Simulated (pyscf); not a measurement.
PySCF, gas phase, ωB97X-D3(BJ)/def2-SVP geometries.

**Question.** Estimate the classical barrier height and the reaction energy of `[Cl][Ge][Cl]` [singlet] + `[H]` [doublet] + `[OH2]` -> `[OH][Ge]([Cl])[Cl]` [doublet] + `[H][H]` at ωB97M-D3(BJ)/def2-TZVP. The step runs on the doublet surface, breaks H–O and forms Ge–O, H–H; take the separated reactants as zero.

**Answer.** ΔE‡ = -1.0 kJ/mol, ΔE = -174.4 kJ/mol. Zero-point energy shifts the barrier by +4.8 kJ/mol. The free H atom takes a hydrogen from water as the oxygen binds to germanium, with an imaginary mode of 2133i cm⁻¹. On the reactant side the descent ends in a bound adduct (not fully relaxed), 67.6 kJ/mol under the separated species and 63.4 kJ/mol under the saddle at ωB97X-D3(BJ)/def2-TZVP. At ωB97M-D3(BJ) the saddle lies under the separated reactants, which points to a path from their complex (located at ωB97X-D3(BJ) alone). One saddle was located; it need not be the lowest between these sides. Elements up to Kr have no core potential and no relativistic terms here.
